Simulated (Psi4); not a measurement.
# AlNH2F (SMILES [NH2][Al][F]): UPBE0/cc-pVDZ (density fitting with def2-universal-jkfit, sweep point 3)

What is the vertical doublet–quartet gap of AlNH2F at UPBE0/cc-pVDZ (density fitting with def2-universal-jkfit, sweep point 3)? 

The results are computed with Psi4 1.11.

2 further runs of the same task are left out: 2 set aside as unsound or not needed.

### Step 1. The system as given

AlNH2F has 5 atoms, charge 0, and is taken as a doublet. SMILES: `[NH2][Al][F]`. The shape is that of a PBE0-D4/def2-TZVP optimisation. This is one conformer, not always the lowest.

Bond lengths: N1–Al2 1.765 Å, Al2–F3 1.658 Å, N1–H4 1.007 Å, N1–H5 1.009 Å. Angles: N1–Al2–F3 117.4°, Al2–N1–H4 124.8°, Al2–N1–H5 124.2°, H4–N1–H5 111.0°.

### Step 2. A single-point energy at UPBE0/cc-pVDZ (density fitting with def2-universal-jkfit, sweep point 3)

The input, alfh2n.in:

```
memory 1600 MB

molecule mol {
  0 2
  N     -0.384700     0.499000    -0.263800
  Al     0.632000    -0.282800     0.949500
  F      1.228700    -1.786800     0.590000
  H     -0.804300     1.408300    -0.162700
  H     -0.621700     0.088600    -1.154400
  symmetry c1
}

set basis cc-pVDZ
set reference uks
set puream true
set scf_type df
set dft_radial_points 99
set dft_spherical_points 590
set df_basis_scf def2-universal-jkfit
set maxiter 150

E, wfn = energy("pbe0", return_wfn=True)
```

On the command line:

```bash
$ psi4 -i alfh2n.in -o alfh2n.out -n 1
```

alfh2n.out:

```text
[...]
  Running in c1 symmetry.
[...]
  Nuclear repulsion =   91.986394529846010
[...]
  Multiplicity = 2
[...]
  Nalpha       = 16
  Nbeta        = 15
[...]
    Number of basis functions: 56
[...]
   @DF-UKS iter   1:  -397.69505964720292   -3.76536e-01   1.55814e-02 ADIIS/DIIS
[...]
   @DF-UKS iter   9:  -398.01676188937228   -3.27869e-08   7.49529e-07 DIIS
[...]
   @S^2 Observed:                7.520769894E-01
[...]
    Orbital Energies [Eh]
    ---------------------
    Alpha Occupied:
       1A    -56.191525     2A    -24.732092     3A    -14.372981
       4A     -4.207517     5A     -2.737998     6A     -2.737522
       7A     -2.734637     8A     -1.162412     9A     -0.856808
      10A     -0.497269    11A     -0.475159    12A     -0.426908
      13A     -0.403844    14A     -0.398934    15A     -0.277530
      16A     -0.224506
    Alpha Virtual:
      17A     -0.018759    18A      0.042386    19A      0.049006
      20A      0.129085    21A      0.137064    22A      0.195514
      23A      0.223991    24A      0.284156    25A      0.290070
[...]
  @DF-UKS Final Energy:  -398.01676188937228
   => Energetics <=
    Nuclear Repulsion Energy =             91.9863945298460095
    One-Electron Energy =                -735.7345791257247356
    Two-Electron Energy =                 273.4318156297038627
    DFT Exchange-Correlation Energy =     -27.7003929231974375
    Empirical Dispersion Energy =           0.0000000000000000
    VV10 Nonlocal Energy =                  0.0000000000000000
    Total Energy =                       -398.0167618893722761
[...]
 Multipole Moments:
 ------------------------------------------------------------------------------------
     Multipole            Electronic (a.u.)      Nuclear  (a.u.)        Total (a.u.)
 ------------------------------------------------------------------------------------
 L = 1.  Multiply by 2.5417464519 to convert [e a0] to [Debye]
 Dipole X            :          2.5958615           -3.0816253           -0.4857637
 Dipole Y            :         -2.5378192            3.3503810            0.8125619
 Dipole Z            :          2.5422868           -2.6717854           -0.1294986
 Magnitude           :                                                    0.9555067
[...]
```

Wall time 13 s (1 thread of Intel Xeon Platinum 8259CL at 2.50GHz (Skylake/Cascade Lake), shared host); peak memory 0.65 GiB.

### Step 3. The quartet, same level

The input, alfh2n.inp:

```
memory 1600 MB

molecule {
  0 4
  N     -0.384700     0.499000    -0.263800
  Al     0.632000    -0.282800     0.949500
  F      1.228700    -1.786800     0.590000
  H     -0.804300     1.408300    -0.162700
  H     -0.621700     0.088600    -1.154400
  symmetry c1
}

set {
  basis cc-pVDZ
  reference uks
  puream true
  scf_type df
  dft_radial_points 99
  dft_spherical_points 590
  df_basis_scf def2-universal-jkfit
  maxiter 150
}

E = energy('pbe0')
```

On the command line:

```bash
$ psi4 -i alfh2n.inp -o alfh2n.out -n 1
```

alfh2n.out:

```text
[...]
  Running in c1 symmetry.
[...]
  Nuclear repulsion =   91.986394529846010
[...]
  Multiplicity = 4
[...]
  Nalpha       = 17
  Nbeta        = 14
[...]
    Number of basis functions: 56
[...]
   @DF-UKS iter   1:  -397.68397353574477   -3.65450e-01   1.03581e-02 DIIS/ADIIS
[...]
   @DF-UKS iter   9:  -397.82144904487825   -1.99203e-08   3.99417e-07 DIIS
[...]
   @S^2 Observed:                3.753783527E+00
[...]
    Orbital Energies [Eh]
    ---------------------
    Alpha Occupied:
       1A    -56.165188     2A    -24.707164     3A    -14.551633
       4A     -4.186085     5A     -2.717033     6A     -2.715138
       7A     -2.714556     8A     -1.139629     9A     -1.032373
      10A     -0.640873    11A     -0.575781    12A     -0.489743
      13A     -0.429376    14A     -0.384549    15A     -0.380382
      16A     -0.221166    17A     -0.096390
    Alpha Virtual:
      18A     -0.008484    19A      0.034596    20A      0.055387
      21A      0.091092    22A      0.200556    23A      0.215196
      24A      0.275891    25A      0.279241    26A      0.283734
[...]
  @DF-UKS Final Energy:  -397.82144904487825
   => Energetics <=
    Nuclear Repulsion Energy =             91.9863945298460095
    One-Electron Energy =                -734.6921287415165125
    Two-Electron Energy =                 272.5520482996911369
    DFT Exchange-Correlation Energy =     -27.6677631328989087
    Empirical Dispersion Energy =           0.0000000000000000
    VV10 Nonlocal Energy =                  0.0000000000000000
    Total Energy =                       -397.8214490448782499
[...]
 Multipole Moments:
 ------------------------------------------------------------------------------------
     Multipole            Electronic (a.u.)      Nuclear  (a.u.)        Total (a.u.)
 ------------------------------------------------------------------------------------
 L = 1.  Multiply by 2.5417464519 to convert [e a0] to [Debye]
 Dipole X            :          1.4626320           -3.0816253           -1.6189933
 Dipole Y            :         -1.7928509            3.3503810            1.5575301
 Dipole Z            :          1.0603727           -2.6717854           -1.6114128
 Magnitude           :                                                    2.7647224
[...]
```

It took 14 s on 1 thread of Intel Xeon Platinum 8259CL at 2.50GHz (Skylake/Cascade Lake), shared host; peak memory 0.66 GiB.

### Step 4. Results

Level: UPBE0/cc-pVDZ (density fitting with def2-universal-jkfit, sweep point 3).

```
                                        quantity          value
                           doublet: total energy  -398.01676 Eh
                          doublet: dipole moment         2.43 D
     doublet: HOMO energy (highest over α and β)       -6.11 eV
      doublet: LUMO energy (lowest over α and β)       -2.46 eV
                                   doublet: ⟨S²⟩          0.752
                           quartet: total energy  -397.82145 Eh
                          quartet: dipole moment         7.03 D
     quartet: HOMO energy (highest over α and β)       -2.62 eV
                                   quartet: ⟨S²⟩          3.754
vertical energy of the quartet above the doublet       5.315 eV
```

What this shows: At this shape the quartet lies 5.31 eV (513 kJ/mol) above the doublet.
